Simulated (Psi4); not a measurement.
**C2H2NO (SMILES [H]/N=C/[C]=O): UMP3/6-311+G(d,p)**

Aim: the vertical ionisation energy of C2H2NO at UMP3/6-311+G**, from 2 runs. Input form: a Python script.

The results are computed with Psi4 1.11.

3 further runs of the same task are left out: 3 set aside as unsound or not needed.

**1. The structure to begin with**

The species is C2H2NO (6 atoms), meant as a doublet with charge 0. As SMILES, `[H]/N=C/[C]=O`. The shape is that of a GFN2-xTB optimisation.

Bond lengths: N1–C2 1.309 Å, C2–C3 1.341 Å, C3–O4 1.162 Å, N1–H5 1.015 Å, C2–H6 1.103 Å. Angles: N1–C2–C3 126.8°, C2–C3–O4 173.2°, N1–C2–H6 124.5°, C3–C2–H6 108.7°, C2–N1–H5 112.8°.

**2. A single-point energy at UMP3/6-311+G(d,p)**

Input file c2h2no.xyz:

```xyz
6
C2H2NO
N     -0.563700     0.543180    -1.070720
C     -0.102090     0.136940     0.084740
C      0.750150    -0.876020     0.298290
O      1.477140    -1.724690     0.618240
H     -1.198900     1.330750    -0.986410
H     -0.362610     0.589830     1.055870
```

Input file job.py:

```python
import psi4

psi4.set_memory(1600000000)
psi4.set_num_threads(1)
psi4.set_output_file('output.dat', False)

with open('c2h2no.xyz') as f:
    atoms = ''.join(f.readlines()[2:])
mol = psi4.geometry('0 2\n' + atoms + 'symmetry c1\nno_reorient\nno_com')

psi4.set_options({
    'reference': 'uhf',
    'puream': True,
    'e_convergence': 1e-09,
    'd_convergence': 1e-08,
    'scf_type': 'pk',
    'num_frozen_docc': 4,
    'maxiter': 200,
    'mp_type': 'conv',
})

energy_value = psi4.energy('mp3/6-311+G**')
print(f'mp3/6-311+G** energy: {energy_value:.10f} Eh')
for k, v in sorted(psi4.core.scalar_variables().items()):
    print(f'{k:45s} {v:18.10f}')
```

Started as:

```bash
$ python job.py
```

output.dat:

```text
[...]
  Running in c1 symmetry.
[...]
  Nuclear repulsion =   96.174411317368467
[...]
  Multiplicity = 2
[...]
  Nalpha       = 15
  Nbeta        = 14
[...]
    Number of basis functions: 100
[...]
   @UHF iter   1:  -206.04596378338709   -8.55416e-01   5.22745e-03 ADIIS/DIIS
[...]
   @UHF iter  20:  -206.19468526800017   -1.25340e-11   9.75628e-09 DIIS
[...]
   @S^2 Observed:                8.583799569E-01
[...]
    Orbital Energies [Eh]
    ---------------------
    Alpha Occupied:
       1A    -20.649175     2A    -15.590850     3A    -11.390649
       4A    -11.297643     5A     -1.495411     6A     -1.253323
       7A     -1.026541     8A     -0.769077     9A     -0.722858
      10A     -0.694309    11A     -0.687215    12A     -0.601820
      13A     -0.557190    14A     -0.474402    15A     -0.336184
    Alpha Virtual:
      16A      0.050299    17A      0.078126    18A      0.089685
      19A      0.108742    20A      0.116400    21A      0.132072
      22A      0.136646    23A      0.149371    24A      0.181053
      25A      0.200624    26A      0.209124    27A      0.237332
[...]
  @UHF Final Energy:  -206.19468526800017
   => Energetics <=
    Nuclear Repulsion Energy =             96.1744113173684667
    One-Electron Energy =                -470.3982035033346847
    Two-Electron Energy =                 168.0291069179660326
    Total Energy =                       -206.1946852680001712
  UHF NO Occupations:
  HONO-2 :   13  A 1.9982119
  HONO-1 :   14  A 1.9497664
[...]
 Multipole Moments:
 ------------------------------------------------------------------------------------
     Multipole            Electronic (a.u.)      Nuclear  (a.u.)        Total (a.u.)
 ------------------------------------------------------------------------------------
 L = 1.  Multiply by 2.5417464519 to convert [e a0] to [Debye]
 Dipole X            :        -19.8152882           19.2715593           -0.5437288
 Dipole Y            :         24.3880495          -23.6388865            0.7491630
 Dipole Z            :          0.9495196           -0.3429475            0.6065722
 Magnitude           :                                                    1.1067141
[...]
	SCS-MP2 Total Energy (a.u.)        :  -206.77951680899585
	SOS-MP2 Total Energy (a.u.)        :  -206.76981558731120
[...]
	SOS-PI-MP2 Total Energy (a.u.)     :  -206.81405638110436
[...]
	MP2 Total Energy (a.u.)            :  -206.79891925236515
[...]
	SCS-MP3 Total Energy (a.u.)        :  -206.78148252884313
[...]
	MP3 Total Energy (a.u.)            :  -206.80678213175420
[...]
```

Run time: 28 s. Hardware: 1 thread of Intel Xeon Platinum 8488C (Sapphire Rapids), shared host; peak memory 1 GiB.

**3. The singlet cation, same level**

Input file c2h2no.py:

```python
import psi4

psi4.set_memory(1600000000)
psi4.set_num_threads(1)
psi4.core.set_output_file('psi4.out', False)

geom = psi4.geometry("""
1 1
N     -1.06523862     1.02646144    -2.02336756
C     -0.19292214     0.25877910     0.16013539
C      1.41757805    -1.65543788     0.56368641
O      2.79139005    -3.25919175     1.16830428
H     -2.26559265     2.51475304    -1.86404475
H     -0.68523359     1.11461716     1.99530512
units au
symmetry c1
no_reorient
no_com
""")

psi4.set_options({
    'basis': '6-311+G**',
    'puream': True,
    'e_convergence': 1e-09,
    'd_convergence': 1e-08,
    'scf_type': 'pk',
    'num_frozen_docc': 4,
    'mp_type': 'conv',
})

e, wfn = psi4.energy('mp3', molecule=geom, return_wfn=True)
print(f'mp3 energy: {e:.10f} Eh')
```

Started as:

```bash
$ python c2h2no.py
```

psi4.out:

```text
[...]
  Running in c1 symmetry.
[...]
  Nuclear repulsion =   96.174411284646837
[...]
  Multiplicity = 1
[...]
  Nalpha       = 14
  Nbeta        = 14
[...]
    Number of basis functions: 100
[...]
   @RHF iter   1:  -205.78352197696600   -5.92974e-01   4.54882e-03 ADIIS/DIIS
[...]
   @RHF iter  14:  -205.89656744105304   -3.06954e-12   3.82154e-09 DIIS
[...]
    Orbital Energies [Eh]
    ---------------------
    Doubly Occupied:
       1A    -20.973632     2A    -15.904708     3A    -11.726133
       4A    -11.587360     5A     -1.788420     6A     -1.515483
       7A     -1.303289     8A     -1.050414     9A     -1.000635
      10A     -0.966450    11A     -0.925327    12A     -0.889905
      13A     -0.742205    14A     -0.727851
[...]
  @RHF Final Energy:  -205.89656744105304
   => Energetics <=
    Nuclear Repulsion Energy =             96.1744112846468369
    One-Electron Energy =                -461.9383315823570797
    Two-Electron Energy =                 159.8673528566571918
    Total Energy =                       -205.8965674410530369
[...]
 Multipole Moments:
 ------------------------------------------------------------------------------------
     Multipole            Electronic (a.u.)      Nuclear  (a.u.)        Total (a.u.)
 ------------------------------------------------------------------------------------
 L = 1.  Multiply by 2.5417464519 to convert [e a0] to [Debye]
 Dipole X            :        -19.2970230           19.2715593           -0.0254637
 Dipole Y            :         23.7373134          -23.6388864            0.0984270
 Dipole Z            :          0.8199560           -0.3429475            0.4770085
 Magnitude           :                                                    0.4877226
[...]
	SCS-MP2 Total Energy (a.u.)        :  -206.51013037710226
	SOS-MP2 Total Energy (a.u.)        :  -206.50141404187585
[...]
	SOS-PI-MP2 Total Energy (a.u.)     :  -206.54794070347759
[...]
	MP2 Total Energy (a.u.)            :  -206.52756304755499
[...]
	SCS-MP3 Total Energy (a.u.)        :  -206.50821791862279
[...]
	MP3 Total Energy (a.u.)            :  -206.51991321363718
[...]
```

Standard output:

```text
mp3 energy: -206.5199132136 Eh
```

It took 14 s on 1 thread of Intel Xeon Platinum 8488C (Sapphire Rapids), shared host; peak memory 1 GiB.

**4. What came out**

At UMP3/6-311+G**, 4 core orbitals frozen:

| quantity | value |
| --- | --- |
| doublet C2H2NO: total energy | -206.80678 Eh |
| doublet C2H2NO: HOMO energy (Hartree–Fock orbitals) (highest over α and β) | -9.15 eV |
| doublet C2H2NO: LUMO energy (Hartree–Fock orbitals) (lowest over α and β) | 1.37 eV |
| doublet C2H2NO: correlation energy (4 core orbitals frozen) | -612.1 mEh |
| doublet C2H2NO: ⟨S²⟩ of the reference determinant | 0.858 |
| singlet cation: total energy | -206.51991 Eh |
| singlet cation: HOMO energy (Hartree–Fock orbitals) | -19.81 eV |
| singlet cation: LUMO energy (Hartree–Fock orbitals) | -6.68 eV |
| singlet cation: HOMO–LUMO gap (Hartree–Fock orbitals) | 13.12 eV |
| singlet cation: correlation energy (4 core orbitals frozen) | -623.3 mEh |
| vertical ionisation energy (to the singlet cation) | 7.806 eV |

**Reading.** The vertical ionisation energy comes to 7.81 eV (753 kJ/mol). Only the singlet of the ionised species was computed; a triplet could lie lower. ⟨S²⟩ (doublet C2H2NO) is 0.86 where a pure doublet has 0.75: the reference is spin-contaminated.
